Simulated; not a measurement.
**Which method gave which barrier?**

Saddle point of C2H6FO (charge -1), singlet ([C₂H₅F ([CH3][CH2][F]) + OH]⁻ → [C₂H₆O ([CH3][CH2][OH]) + F]⁻; bonds formed: C2–O4; bonds broken: F1–C2), PBE0-D4/def2-TZVPD structure:

```xyz
10
angstrom
F -0.2873 -1.8240 -1.0744
C -0.3330 -0.4188 0.0342
C 0.8116 0.3022 -0.6006
O -0.6105 1.0441 1.4097
H -1.3418 -0.2061 -0.2659
H -0.1615 -1.0620 0.8771
H 1.0375 1.2103 -0.0407
H 1.6887 -0.3486 -0.6266
H 0.5652 0.5592 -1.6336
H -1.3687 0.7433 1.9209
```

Computed with an electronic-structure code (basis: def2-TZVPPD, with def2-QZVPPD for the basis limit); correlated methods freeze the cores. B3LYP uses VWN-RPA correlation. Extrapolation: Hartree–Fock as exp(−7.88 √X), correlation as X^−2.97. Four methods, as single points on the PBE0-D4 structures, gave these electronic barriers from the start structure: 41.3, 53.4, 65.2, 96.6 kJ/mol.

Q: The methods were, in alphabetical order, B3LYP-D4, CCSD(T), HF, SPW92. Which gave which? (A judgement: the text doesn't fix the answer.)

A: The calculation gives: SPW92 41.3; B3LYP-D4 53.4; CCSD(T) 65.2; HF 96.6 kJ/mol. For comparison, CCSD(T) at an estimated basis limit (MP2 extrapolated from triple and quadruple zeta, plus CCSD(T) − MP2 in triple zeta) gives 63.6 kJ/mol.

T1 diagnostic: at most 0.020.

Labels in which every atom is bracketed show which atoms are joined, not bond orders.

For scale, one of the runs: CCSD(T)/def2-TZVPPD, 256 basis functions, launched by `dft run in.yaml --threads 4 --pin off --events-out ev --progress --plain --max-ram 9574MiB`. Time: 87 s of wall clock on 4 CPU threads of a Oxide Virtual Turin-like; the host was shared. Peak host memory: 6.2 GiB.
